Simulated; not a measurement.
The input, for the program:

```yaml
crystal:
  periodic: [false, false, false]
  atoms:
    - {symbol: Al, position_ang: [0.000000, 0.000000, 0.000000]}
    - {symbol: Be, position_ang: [0.000000, 0.000000, 2.412500]}
basis:
  gaussian: {orbitals: "6-31G*", fitting: {mean_field: def2-universal-jkfit}}
total_charge: -1
magnetization: {spin_polarized: false}
hamiltonian: {xc: {name: PBE}}
correlation: {method: ccsdt_q, electrons: outside_noble_gas, diis_vectors: 1}
accuracy: high
```

```sh
$ dft run in.yaml --threads 1 --pin off --events-out ev --progress --plain --max-ram 2393MiB
```

The program prints:

```
179 factors; integrals over basis functions are off by at most 4.2e-1 eV
mean field evaluation 1: about -6989.4151 eV, gradient 8.8e0 eV
mean field evaluation 2: about -6989.4153 eV, gradient 8.8e0 eV
mean field evaluation 4: about -6989.6298 eV, gradient 7.0e0 eV
mean field evaluation 8: about -6989.9711 eV, gradient 1.5e0 eV
mean field evaluation 16: about -6989.9850 eV, gradient 8.2e-4 eV
mean field evaluation 32: about -6985.5589 eV, gradient 4.4e0 eV
mean field evaluation 64: about -6989.9843 eV, gradient 8.9e-2 eV
mean field -6989.98495308 eV, -256.8772090437 hartree, gradient 1.9e-8 eV, S^2 0.000000; 7 other end points of the search recorded, 0 dependent functions left out; unrestricted orbitals would lower it
mean field evaluation 96: about -6977.2336 eV, gradient 4.0e0 eV
unrestricted determinant -6978.06934230 eV, -256.4393184242 hartree, S^2 1.5546
6 core orbitals not correlated: weight in the atoms' cores, before any rotation towards them, 1.000 or more for the frozen orbitals, at most 0.000 for the correlated occupied ones
reference -6976.56456275 eV, -256.3840187958 hartree; 3, 3 occupied and 25, 25 virtual orbitals, 179 factors
second order -2.82876477 eV of doubles, -0.13888159 eV of singles
cycle   1  -3.17365264 eV  change   -2.1e-1 eV  update   1.3e-1
cycle   2  -3.49391044 eV  change   -3.2e-1 eV  update   8.1e-2
...
cycle 290  -3.83535463 eV  change   -3.0e-6 eV  update   6.9e-6
cycle 291  -3.83535351 eV  change    1.1e-6 eV  update   6.6e-6
cycle 292  -3.83535523 eV  change   -1.7e-6 eV  update   6.5e-6
cycle 293  -3.83535489 eV  change    3.4e-7 eV  update   6.4e-6
cycle 294  -3.83535772 eV  change   -2.8e-6 eV  update   6.2e-6
cycle 295  -3.83535653 eV  change    1.2e-6 eV  update   6.0e-6
cycle 296  -3.83535824 eV  change   -1.7e-6 eV  update   5.9e-6
cycle 297  -3.83535792 eV  change    3.2e-7 eV  update   5.7e-6
cycle 298  -3.83536023 eV  change   -2.3e-6 eV  update   5.7e-6
cycle 299  -3.83535929 eV  change    9.4e-7 eV  update   5.4e-6
Error: not converged in 300 cycles: update norm 5.353e-6, energy change -1.832e-6 eV
```

The run gave no result to rely on (not converged).

Ran on 1 thread of Arm Neoverse V2, shared host: 7.5 s wall, 0.19 GiB peak host memory.
